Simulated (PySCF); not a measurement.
Isomers of C5H9N. Computed with PBE0-D3(BJ)/def2-SVP geometry optimisation, gas phase (PySCF). Energies are electronic, without zero-point or thermal terms, for one conformer each. No frequencies were run at this level. Point groups hold within 0.08 Å.

Question: Order them by energy at this level, lowest first, and give relative energies in kcal/mol.
A. `[CH3:1]/[CH:2]=[N:3]/[CH:4]1[CH2:5][CH2:6]1` with C2–N3–C4–C5 146°
B. `[NH2:1][CH2:2][C@H:3]1[C@H:4]2[CH2:5][C@@H:6]12` with H–N1–C2–C3 56° and -59°, N1–C2–C3–C4 -149°
C. `[CH2:1]=[CH:2][C@:3]1([CH3:4])[CH2:5][NH:6]1` with C1–C2–C3–C4 0°
D. `[CH2:1]=[CH:2][CH2:3][CH2:4][N:5]=[CH2:6]` with C1–C2–C3–C4 -119°, C2–C3–C4–N5 -65°, C3–C4–N5–C6 125°
E. `[CH:1]#[C:2][CH2:3][NH:4][CH2:5][CH3:6]` with C2–C3–N4–C5 -176°, C3–N4–C5–C6 179°
F. `[H]/[N:6]=[CH:5]/[CH2:4][C:2](=[CH2:1])[CH3:3]` with C1–C2–C4–C5 -105°, C2–C4–C5–N6 -113°
G. `[CH:1]#[C:2][CH2:3][N:4]([CH3:5])[CH3:6]` with C2–C3–N4–C5 -62° (3-dimethylamino-1-propyne)
H. `[CH2:1]1[CH2:2][CH:3]1[C@H:4]1[CH2:5][NH:6]1` with C2–C3–C4–C5 -171°

Answer: F (0.0), A (2.2), D (10.7), C (10.9), H (16.2), B (23.4), E (29.9), G (34.8).

As drawn, the lowest has a C=N bond, an N–H bond and a C=C bond outside aromatic rings, which the highest lacks; the highest has a C≡C bond, which the lowest lacks. Neighbours under 2.5 kcal/mol apart ([H]/N=C/CC(=C)C and C/C=N/C1CC1; C=CCCN=C and C=C[C@]1(C)CN1) can change places with a better method, another conformer or zero-point energy.

```json
{"SMILES": "[H]/N=C/CC(=C)C", "E (Eh)": "-250.18521", "E rel (kcal/mol)": "0.0", "dipole (D)": "1.43", "point group": "C1", "A, B, C (MHz)": "6609, 2270, 1893"}
{"SMILES": "C/C=N/C1CC1", "E (Eh)": "-250.18170", "E rel (kcal/mol)": "2.2", "dipole (D)": "1.29", "point group": "Cs", "A, B, C (MHz)": "13340, 1710, 1682"}
{"SMILES": "C=CCCN=C", "E (Eh)": "-250.16818", "E rel (kcal/mol)": "10.7", "dipole (D)": "1.22", "point group": "C1", "A, B, C (MHz)": "7483, 1985, 1723"}
{"SMILES": "C=C[C@]1(C)CN1", "E (Eh)": "-250.16787", "E rel (kcal/mol)": "10.9", "dipole (D)": "1.29", "point group": "C1", "A, B, C (MHz)": "6053, 2982, 2361"}
{"SMILES": "C1CC1[C@H]1CN1", "E (Eh)": "-250.15944", "E rel (kcal/mol)": "16.2", "dipole (D)": "1.76", "point group": "C1", "A, B, C (MHz)": "9706, 2295, 2072"}
{"SMILES": "NC[C@H]1[C@H]2C[C@@H]12", "E (Eh)": "-250.14793", "E rel (kcal/mol)": "23.4", "dipole (D)": "1.99", "point group": "C1", "A, B, C (MHz)": "8588, 2378, 2315"}
{"SMILES": "C#CCNCC", "E (Eh)": "-250.13763", "E rel (kcal/mol)": "29.9", "dipole (D)": "1.13", "point group": "–", "A, B, C (MHz)": "15258, 1415, 1331"}
{"SMILES": "C#CCN(C)C", "E (Eh)": "-250.12970", "E rel (kcal/mol)": "34.8", "dipole (D)": "0.83", "point group": "C1", "A, B, C (MHz)": "8138, 2163, 1823"}
```

As an exercise, what shares would exp(−E/RT) give at 2000 K from these electronic energies alone (no entropy, no degeneracies)?

RT = 3.974 kcal/mol: [H]/N=C/CC(=C)C 57.9 %, C/C=N/C1CC1 33.2 %, C=CCCN=C 3.9 %, C=C[C@]1(C)CN1 3.7 %, C1CC1[C@H]1CN1 1.0 %, NC[C@H]1[C@H]2C[C@@H]12 0.2 %, C#CCNCC under 0.1 %, C#CCN(C)C under 0.1 %.

Time and hardware: 8 timed runs behind this (PBE0-D3(BJ)/def2-SVP geometry optimisation; inputs of 15 atoms) took 20 to 55 s of wall time each (median 29 s), on one thread of Arm Neoverse N1 (where recorded). Some hosts were shared, so the times are rough.
